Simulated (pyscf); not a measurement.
Optimised with ωB97X-D3(BJ)/def2-SVP in PySCF.

Problem. H₃C–Mg–TeH (SMILES [CH3][Mg][TeH]) + CH₄ (SMILES C) → H₃C–Mg–CH₃ (SMILES [CH3][Mg][CH3]) + TeH₂ (SMILES [TeH2])
Surface: singlet. Broken: Mg–Te, C–H. Formed: C–Mg, H–Te. Give ΔE‡ from ωB97M-D3(BJ)/def2-TZVP, relative to the separated reactants.

Solution. ΔE‡ = 196.3 kJ/mol. Zero-point energy shifts the barrier by -12.4 kJ/mol. It is a four-centre exchange, with an imaginary mode of 670i cm⁻¹. On the product side the descent ends in an adduct with a Mg–Te contact (not fully relaxed), 44.0 kJ/mol under the separated species and 43.5 kJ/mol under the saddle at ωB97X-D3(BJ)/def2-TZVP. What is counted as broken (Mg–Te) persists as a longer contact in the product adduct; parting that adduct is a step of its own. One saddle was located; it need not be the lowest between these sides. Elements past Kr carry the def2 core potentials, without spin-orbit coupling.
